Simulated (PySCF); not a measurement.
Lewis adducts of Al(CH3)3. All species are isolated molecules in the gas phase. One relaxed conformer stands for each flexible species; it need not be the lowest. Strings in code marks are SMILES.

The HOMO–LUMO gap from two functionals at the same geometries (PBE0-D3(BJ)/def2-SVP), both in PySCF: PBE-D3(BJ)/def2-TZVP and M06-2X/def2-TZVP. 

```
species                                    PBE-D3(BJ)/def2-TZVP (eV)
-----------------------------------------  -------------------------
free base NH3 (`N`)                                             6.26
adduct with O(CH3)2 ([Al(CH3)3(O(CH3)2)])                       5.28
adduct with S(CH3)2 ([Al(CH3)3(S(CH3)2)])                       4.83
free base S(CH3)2 (`CSC`)                                       5.04
```

**Question.** What does M06-2X/def2-TZVP give for each?

**Answer.** 
- free base NH3 (`N`): 10.91
- adduct with O(CH3)2 ([Al(CH3)3(O(CH3)2)]): 9.12
- adduct with S(CH3)2 ([Al(CH3)3(S(CH3)2)]): 9.06
- free base S(CH3)2 (`CSC`): 9.27
Over these rows, drawn at random from the members with no instability flagged (it was tested for open shells, ions and some series alone), PBE minus M06-2X: mean -4.24 eV, from -4.64 eV to -3.84 eV.
